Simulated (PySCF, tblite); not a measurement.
# C3H2ClNO: diradical character, part 4 of 4

tblite 0.8.0 and PySCF 2.14.0. Atoms count from 0. Earlier steps stand in the parts before.

## 16. Diradical character (C3H2ClNO (triplet)): BHandHLYP/def2-SVP, geometry of multiplicity 3

Job settings and geometry (Å):

```
{"job": {"kind": "bs", "xc": "BHandHLYP", "basis": "def2-SVP", "rks": true, "grid": 1}, "charge": 0, "high_spin_multiplicity": 3}
Cl     0.223151     2.650122     0.413464
C     -0.057808     1.005830     0.197280
C      0.761698    -0.015034    -0.163324
C     -0.050966    -1.161469    -0.171993
O     -1.367526    -0.816072     0.192236
N     -1.439205     0.530944     0.429880
H      1.821978     0.034126    -0.397148
H      0.126692    -2.209721    -0.393926
```

Method: BHandHLYP/def2-SVP high-spin, broken-symmetry and restricted single points, gas phase.

The program printed:

```text
high-spin state, multiplicity 3
final grid: 37104 points
cycle   1  E = -705.0233103866  dE = -1.517e-02  |g| = 5.131e-02  |ddm| = 3.363e-01
cycle   2  E = -705.0250595027  dE = -1.749e-03  |g| = 4.079e-02  |ddm| = 1.127e-01
cycle   3  E = -705.0260641804  dE = -1.005e-03  |g| = 1.558e-02  |ddm| = 5.076e-02
cycle   4  E = -705.0263974094  dE = -3.332e-04  |g| = 8.970e-03  |ddm| = 3.121e-02
cycle   5  E = -705.0265908336  dE = -1.934e-04  |g| = 3.710e-03  |ddm| = 3.003e-02
cycle   6  E = -705.0266298042  dE = -3.897e-05  |g| = 2.227e-03  |ddm| = 1.374e-02
cycle   7  E = -705.0266489973  dE = -1.919e-05  |g| = 1.184e-03  |ddm| = 1.065e-02
cycle   8  E = -705.0266568163  dE = -7.819e-06  |g| = 7.552e-04  |ddm| = 7.306e-03
cycle   9  E = -705.0266600364  dE = -3.220e-06  |g| = 2.522e-04  |ddm| = 6.606e-03
cycle  10  E = -705.0266602808  dE = -2.444e-07  |g| = 1.635e-04  |ddm| = 1.612e-03
cycle  11  E = -705.0266603195  dE = -3.869e-08  |g| = 5.173e-05  |ddm| = 6.330e-04
cycle  12  E = -705.0266603239  dE = -4.365e-09  |g| = 1.716e-05  |ddm| = 1.694e-04
converged SCF energy = -705.0266603239

broken-symmetry state, M_S = 0, start: spins of the second site flipped
final grid: 37104 points
cycle   1  E = -705.0892335773  dE = -7.456e-02  |g| = 7.291e-02  |ddm| = 5.158e-01
cycle   2  E = -705.1025731509  dE = -1.334e-02  |g| = 5.842e-02  |ddm| = 2.129e-01
cycle   3  E = -705.1063493453  dE = -3.776e-03  |g| = 3.747e-02  |ddm| = 8.541e-02
cycle   4  E = -705.1107940649  dE = -4.445e-03  |g| = 1.668e-02  |ddm| = 1.486e-01
cycle   5  E = -705.1119837890  dE = -1.190e-03  |g| = 1.366e-02  |ddm| = 6.816e-02
cycle   6  E = -705.1128911887  dE = -9.074e-04  |g| = 8.771e-03  |ddm| = 6.717e-02
cycle   7  E = -705.1135707226  dE = -6.795e-04  |g| = 6.187e-03  |ddm| = 7.148e-02
cycle   8  E = -705.1140423952  dE = -4.717e-04  |g| = 3.538e-03  |ddm| = 7.908e-02
cycle   9  E = -705.1142522155  dE = -2.098e-04  |g| = 2.569e-03  |ddm| = 5.982e-02
cycle  10  E = -705.1143392179  dE = -8.700e-05  |g| = 2.154e-03  |ddm| = 3.812e-02
cycle  11  E = -705.1143710513  dE = -3.183e-05  |g| = 1.232e-03  |ddm| = 1.765e-02
cycle  12  E = -705.1144201757  dE = -4.912e-05  |g| = 1.295e-03  |ddm| = 3.951e-02
cycle  13  E = -705.1144501279  dE = -2.995e-05  |g| = 4.684e-04  |ddm| = 4.830e-02
cycle  14  E = -705.1144528566  dE = -2.729e-06  |g| = 2.317e-04  |ddm| = 1.320e-02
cycle  15  E = -705.1144533303  dE = -4.738e-07  |g| = 1.310e-04  |ddm| = 6.292e-03
cycle  16  E = -705.1144533421  dE = -1.173e-08  |g| = 7.449e-05  |ddm| = 2.292e-04
cycle  17  E = -705.1144533695  dE = -2.745e-08  |g| = 2.920e-05  |ddm| = 1.305e-03
cycle  18  E = -705.1144533708  dE = -1.237e-09  |g| = 2.018e-05  |ddm| = 7.920e-05
converged SCF energy = -705.1144533708

<S^2> high spin = 2.0582, broken symmetry = 0.0000
E(HS) - E(BS) = 19268.35 cm-1
J_noodleman = -19268.35 cm-1
J_unprojected = -9634.17 cm-1
J_yamaguchi = -9361.74 cm-1

restricted closed-shell singlet
final grid: 37104 points
cycle   1  E = -704.9621349746  dE =  9.415e-02  |g| = 7.901e-01  |ddm| = 1.154e+00
cycle   2  E = -704.6873823241  dE =  2.748e-01  |g| = 1.351e+00  |ddm| = 1.896e+00
cycle   3  E = -705.1137070298  dE = -4.263e-01  |g| = 4.691e-02  |ddm| = 1.123e+00
cycle   4  E = -705.1141383554  dE = -4.313e-04  |g| = 3.748e-02  |ddm| = 7.067e-02
cycle   5  E = -705.1144247799  dE = -2.864e-04  |g| = 9.244e-03  |ddm| = 3.346e-02
cycle   6  E = -705.1144495038  dE = -2.472e-05  |g| = 3.164e-03  |ddm| = 1.149e-02
cycle   7  E = -705.1144529705  dE = -3.467e-06  |g| = 1.058e-03  |ddm| = 5.291e-03
cycle   8  E = -705.1144533325  dE = -3.621e-07  |g| = 3.299e-04  |ddm| = 1.640e-03
cycle   9  E = -705.1144533641  dE = -3.159e-08  |g| = 1.691e-04  |ddm| = 4.446e-04
cycle  10  E = -705.1144533724  dE = -8.304e-09  |g| = 6.221e-05  |ddm| = 1.949e-04
converged SCF energy = -705.1144533724
```

Wall time 17 s (1 thread of Arm Neoverse N1, shared host); peak memory 0.49 GiB.

The broken-symmetry state collapsed to a closed shell, so its J has no meaning.

Key values:

| quantity | value |
| --- | --- |
| closed shell less high spin | -55.1 kcal/mol |

## 17. Diradical character (C3H2ClNO (triplet)): M06-2X/6-31G*, grid 3, geometry of multiplicity 3

Settings changed since step 16:

```diff
@@ -1,2 +1,2 @@
-{"job": {"kind": "bs", "xc": "BHandHLYP", "basis": "def2-SVP", "rks": true, "grid": 1}, "charge": 0, "high_spin_multiplicity": 3}
+{"job": {"kind": "bs", "xc": "M06-2X", "basis": "6-31G*", "rks": true, "grid": 3, "x2c": false}, "charge": 0, "high_spin_multiplicity": 3}
 Cl     0.223151     2.650122     0.413464
```

Level: M06-2X/6-31G* high-spin, broken-symmetry and restricted single points, gas phase.

The program printed:

```text
high-spin state, multiplicity 3
coarse grid: 37104 points
cycle   1  E = -705.2746045325  dE =  1.257e+00  |g| = 3.822e-01  |ddm| = 2.371e+00
cycle   2  E = -705.2569422964  dE =  1.766e-02  |g| = 4.668e-01  |ddm| = 6.659e-01
cycle   3  E = -705.3436297462  dE = -8.669e-02  |g| = 7.713e-02  |ddm| = 3.943e-01
cycle   4  E = -705.3465565266  dE = -2.927e-03  |g| = 3.023e-02  |ddm| = 1.015e-01
cycle   5  E = -705.3472146429  dE = -6.581e-04  |g| = 8.848e-03  |ddm| = 4.035e-02
cycle   6  E = -705.3473284895  dE = -1.138e-04  |g| = 4.747e-03  |ddm| = 1.956e-02
cycle   7  E = -705.3473506144  dE = -2.212e-05  |g| = 2.194e-03  |ddm| = 7.638e-03
cycle   8  E = -705.3473576253  dE = -7.011e-06  |g| = 6.987e-04  |ddm| = 5.569e-03
final grid: 108840 points
cycle   9  E = -705.3491084783  dE = -7.012e-06  |g| = 1.338e-03  |ddm| = 7.832e-03
cycle  10  E = -705.3491093463  dE = -8.680e-07  |g| = 1.126e-03  |ddm| = 3.137e-03
cycle  11  E = -705.3491100680  dE = -7.217e-07  |g| = 2.836e-04  |ddm| = 1.447e-03
cycle  12  E = -705.3491102231  dE = -1.551e-07  |g| = 2.031e-04  |ddm| = 7.357e-04
cycle  13  E = -705.3491103543  dE = -1.312e-07  |g| = 1.043e-04  |ddm| = 8.712e-04
cycle  14  E = -705.3491104091  dE = -5.481e-08  |g| = 6.131e-05  |ddm| = 6.024e-04
cycle  15  E = -705.3491104375  dE = -2.836e-08  |g| = 3.894e-05  |ddm| = 5.895e-04
cycle  16  E = -705.3491104422  dE = -4.702e-09  |g| = 2.379e-05  |ddm| = 1.694e-04
converged SCF energy = -705.3491104422

broken-symmetry state, M_S = 0, start: spins of the second site flipped
final grid: 108840 points
cycle   1  E = -705.4210968379  dE = -7.864e-02  |g| = 8.395e-02  |ddm| = 5.332e-01
cycle   2  E = -705.4398536925  dE = -1.876e-02  |g| = 7.417e-02  |ddm| = 2.468e-01
cycle   3  E = -705.4460729071  dE = -6.219e-03  |g| = 4.625e-02  |ddm| = 1.014e-01
cycle   4  E = -705.4554474324  dE = -9.375e-03  |g| = 2.258e-02  |ddm| = 2.282e-01
cycle   5  E = -705.4575071049  dE = -2.060e-03  |g| = 1.674e-02  |ddm| = 8.515e-02
cycle   6  E = -705.4590725286  dE = -1.565e-03  |g| = 9.575e-03  |ddm| = 9.648e-02
cycle   7  E = -705.4597183662  dE = -6.458e-04  |g| = 4.311e-03  |ddm| = 8.295e-02
cycle   8  E = -705.4597938851  dE = -7.552e-05  |g| = 2.032e-03  |ddm| = 2.595e-02
cycle   9  E = -705.4598088484  dE = -1.496e-05  |g| = 6.025e-04  |ddm| = 1.329e-02
cycle  10  E = -705.4598099147  dE = -1.066e-06  |g| = 3.519e-04  |ddm| = 3.260e-03
cycle  11  E = -705.4598100646  dE = -1.499e-07  |g| = 2.565e-04  |ddm| = 1.023e-03
cycle  12  E = -705.4598101053  dE = -4.071e-08  |g| = 1.430e-04  |ddm| = 3.695e-04
cycle  13  E = -705.4598101186  dE = -1.323e-08  |g| = 6.008e-05  |ddm| = 2.329e-04
cycle  14  E = -705.4598101212  dE = -2.631e-09  |g| = 2.446e-05  |ddm| = 1.207e-04
converged SCF energy = -705.4598101212

<S^2> high spin = 2.0216, broken symmetry = 0.0000
E(HS) - E(BS) = 24295.77 cm-1
J_noodleman = -24295.77 cm-1
J_unprojected = -12147.89 cm-1
J_yamaguchi = -12017.99 cm-1

restricted closed-shell singlet
final grid: 108840 points
cycle   1  E = -705.3265278666  dE =  8.338e-02  |g| = 7.456e-01  |ddm| = 9.688e-01
cycle   2  E = -705.0460571244  dE =  2.805e-01  |g| = 1.343e+00  |ddm| = 1.620e+00
cycle   3  E = -705.4588995708  dE = -4.128e-01  |g| = 5.300e-02  |ddm| = 9.948e-01
cycle   4  E = -705.4593228001  dE = -4.232e-04  |g| = 4.560e-02  |ddm| = 7.537e-02
cycle   5  E = -705.4597726954  dE = -4.499e-04  |g| = 1.047e-02  |ddm| = 3.989e-02
cycle   6  E = -705.4598039805  dE = -3.129e-05  |g| = 4.033e-03  |ddm| = 1.242e-02
cycle   7  E = -705.4598094592  dE = -5.479e-06  |g| = 1.217e-03  |ddm| = 5.627e-03
cycle   8  E = -705.4598100762  dE = -6.169e-07  |g| = 3.327e-04  |ddm| = 2.179e-03
cycle   9  E = -705.4598101141  dE = -3.792e-08  |g| = 1.385e-04  |ddm| = 5.250e-04
cycle  10  E = -705.4598101205  dE = -6.370e-09  |g| = 6.159e-05  |ddm| = 1.856e-04
converged SCF energy = -705.4598101205
```

Run time: 60 s. Hardware: 1 thread of Arm Neoverse N1, shared host; peak memory 0.54 GiB.

The broken-symmetry state collapsed to a closed shell, so its J has no meaning.

From this job:

| quantity | value |
| --- | --- |
| closed shell less high spin | -69.5 kcal/mol |

## 18. Diradical character (C3H2ClNO (triplet)): CASSCF and SC-NEVPT2/cc-pVDZ (4,4) in water, geometry of multiplicity 3

Settings changed since step 17:

```diff
@@ -1,2 +1,2 @@
-{"job": {"kind": "bs", "xc": "M06-2X", "basis": "6-31G*", "rks": true, "grid": 3, "x2c": false}, "charge": 0, "high_spin_multiplicity": 3}
+{"job": {"kind": "cas", "basis": "cc-pVDZ", "active": "natural", "max": 8, "x2c": false, "solvent": "water"}, "charge": 0, "high_spin_multiplicity": 3}
 Cl     0.223151     2.650122     0.413464
```

Level: CASSCF and SC-NEVPT2/cc-pVDZ spin states, IEF-PCM water.

The program printed:

```text
start orbitals: natural orbitals of the high-spin HF determinant (converged)
active space: 4 electrons in 4 orbitals, 24 closed; orbitals optimised for multiplicities 3 1
macro   0  E = -703.4950443910  dE =  0.000e+00  |g| = 1.313e-01
macro   1  E = -703.4982901923  dE = -3.246e-03  |g| = 4.327e-02
macro   2  E = -703.4986174898  dE = -3.273e-04  |g| = 2.528e-02
macro   3  E = -703.4986559455  dE = -3.846e-05  |g| = 7.118e-03
macro   4  E = -703.4986603386  dE = -4.393e-06  |g| = 1.821e-03
macro   5  E = -703.4986610323  dE = -6.937e-07  |g| = 6.108e-04
macro   6  E = -703.4986611174  dE = -8.510e-08  |g| = 2.066e-04
CASSCF converged, mean energy = -703.4986611174
2S+1 = 3  root 0  E(CAS) = -703.45283104  E(NEVPT2) = -704.25168227  occupations 1.901 1.024 0.977 0.097
2S+1 = 3  root 1  E(CAS) = -703.34718635  E(NEVPT2) = -704.16108549  occupations 1.485 1.348 0.692 0.475
2S+1 = 1  root 0  E(CAS) = -703.54449120  E(NEVPT2) = -704.37062825  occupations 1.933 1.807 0.194 0.066
2S+1 = 1  root 1  E(CAS) = -703.33235176  E(NEVPT2) = -704.14017489  occupations 1.407 1.211 0.910 0.473
2S+1 = 1  root 2  E(CAS) = -703.21388423  E(NEVPT2) = -704.18409827  occupations 1.963 1.384 0.619 0.034
D(spin-spin) = -0.1316 cm-1, E/D = 0.299
D(spin-orbit) = -0.0000 cm-1, D(total) = -0.1316 cm-1, E/D = 0.299
```

Run time: 6.8 s. Hardware: 1 thread of Arm Neoverse N1, shared host; peak memory 0.54 GiB.

The solvent's field is frozen at that of the high-spin determinant; only differences between these total energies have meaning.

Key values:

| quantity | value |
| --- | --- |
| J (CASSCF) | -10059 cm⁻¹ |
| J (NEVPT2) | -13053 cm⁻¹ |
| low less high spin (NEVPT2) | -74.6 kcal/mol |
| diradical index y0 | 0.19 |
| zero-field D | -0.132 cm⁻¹ |

## 19. Diradical character (C3H2ClNO (triplet)): CASSCF and SC-NEVPT2/def2-SVP (2,2), geometry of multiplicity 3

Settings changed since step 18:

```diff
@@ -1,2 +1,2 @@
-{"job": {"kind": "cas", "basis": "cc-pVDZ", "active": "natural", "max": 8, "x2c": false, "solvent": "water"}, "charge": 0, "high_spin_multiplicity": 3}
+{"job": {"kind": "cas", "basis": "def2-SVP", "active": "magnetic", "max_cycle": 3}, "charge": 0, "high_spin_multiplicity": 3}
 Cl     0.223151     2.650122     0.413464
```

With the program's defaults for keys left out, this is: CASSCF and SC-NEVPT2/def2-SVP spin states, gas phase.

The program printed:

```text
start orbitals: natural orbitals of the high-spin HF determinant (converged)
active space: 2 electrons in 2 orbitals, 25 closed; orbitals optimised for multiplicities 3 1
macro   0  E = -703.0835294199  dE =  0.000e+00  |g| = 1.633e-01
macro   1  E = -703.0889385458  dE = -5.409e-03  |g| = 6.486e-02
macro   2  E = -703.0897834160  dE = -8.449e-04  |g| = 4.017e-02
macro   3  E = -703.0899248333  dE = -1.414e-04  |g| = 1.232e-02
CASSCF not converged, mean energy = -703.0899248333
2S+1 = 3  root 0  E(CAS) = -703.04138369  E(NEVPT2) = -703.87896602  occupations 1.000 1.000
2S+1 = 1  root 0  E(CAS) = -703.13846597  E(NEVPT2) = -703.99798878  occupations 1.831 0.169
2S+1 = 1  root 1  E(CAS) = -702.78809348  E(NEVPT2) = -703.83538709  occupations 1.448 0.552
2S+1 = 1  root 2  E(CAS) = -702.65899117  E(NEVPT2) = -703.78128425  occupations 1.893 0.107
```

Wall time 4.6 s (1 thread of Arm Neoverse N1, shared host); peak memory 0.37 GiB.

What is wrong: the input is at fault (too few CASSCF cycles), so numbers printed on the way are no properties; the log names what stopped the run.

## 20. Spin gaps side by side

J for H = −2J S1·S2; the gap is low spin less high spin (projected; unprojected where the broken-symmetry state collapsed; or NEVPT2):

| step | level | geometry | J (cm⁻¹) | gap (kcal/mol) | time |
| --- | --- | --- | --- | --- | --- |
| 5 | CASSCF and SC-NEVPT2/def2-SVP (2,2) | geometry of multiplicity 1 | – | -119.7 | 7.3 s |
| 7 | M06-2X/def2-SVP | geometry of multiplicity 1 | – | -108.5 | 48 s |
| 9 | M06-2X/6-31G*, grid 3 | geometry of multiplicity 1 | – | -109.2 | 69 s |
| 10 | CASSCF and SC-NEVPT2/cc-pVDZ (2,2) in water | geometry of multiplicity 1 | – | -119.2 | 7.5 s |
| 12 | CASSCF and SC-NEVPT2/def2-SVP (4,4) | geometry of multiplicity 3 | -12973 | -74.2 | 6 s |
| 13 | CASSCF and SC-NEVPT2/def2-SVP (2,2) | geometry of multiplicity 3 | -12916 | -73.9 | 3.3 s |
| 14 | HF/def2-SVP | geometry of multiplicity 3 | -8846 | -55.7 | 3.4 s |
| 15 | M06-2X/def2-SVP | geometry of multiplicity 3 | – | -68.7 | 47 s |
| 16 | BHandHLYP/def2-SVP | geometry of multiplicity 3 | – | -55.1 | 17 s |
| 17 | M06-2X/6-31G*, grid 3 | geometry of multiplicity 3 | – | -69.5 | 60 s |
| 18 | CASSCF and SC-NEVPT2/cc-pVDZ (4,4) in water | geometry of multiplicity 3 | -13053 | -74.6 | 6.8 s |

CASSCF times leave out a start SCF that an earlier step had already made.

## 21. Summary of results

What follows sums up all 4 parts.

```
                                                                                             quantity                                                                             value
low less high spin (NEVPT2) (step 5, CASSCF and SC-NEVPT2/def2-SVP (2,2), geometry of multiplicity 1)                                                                   -119.7 kcal/mol
         diradical index y0 (step 5, CASSCF and SC-NEVPT2/def2-SVP (2,2), geometry of multiplicity 1)                                                                              0.08
               zero-field D (step 5, CASSCF and SC-NEVPT2/def2-SVP (2,2), geometry of multiplicity 1)                                                                       -0.341 cm⁻¹
                                                                       J (geometry of multiplicity 3)  -13053 (CASSCF and SC-NEVPT2/cc-pVDZ (4,4) in water) to -8846 cm⁻¹ (HF/def2-SVP)
                                                                                                 runs                                                3 failed, 0 ended on unsound input
```

Step 6 is set aside for J and the spin gap: the broken-symmetry state has ⟨S²⟩ 0.11 where antiparallel sites give about 1.0, so the electrons meant to stay apart are largely paired. In step 14 the high-spin state is spin-contaminated, so its J is rough. The spin gap (geometry of multiplicity 3) runs from -74.6 to -55.1 kcal/mol over the levels; with a spread this wide they need not describe the same pair of states. In steps 5, 10 y0 is under 0.15: in the low-spin state the magnetic electrons pair up in one orbital, so J is a formal number and only the gap is given.
